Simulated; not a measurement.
**bcc K: surface energy of the (111) face by level of theory**

No measured value is used here.

```
level (code)     value (J/m²)
---------------  ------------
LDA             0.16
PBE              [?]
r²SCAN          0.14
```

Problem. Complete the blanks.

Solution. 
- PBE, value (J/m²): 0.13

Computed faces are unreconstructed. Each level is taken at its own relaxed cell. The program's density-functional and Hartree–Fock values are scalar-relativistic unless marked +SOC, with PAW data made under PBE.
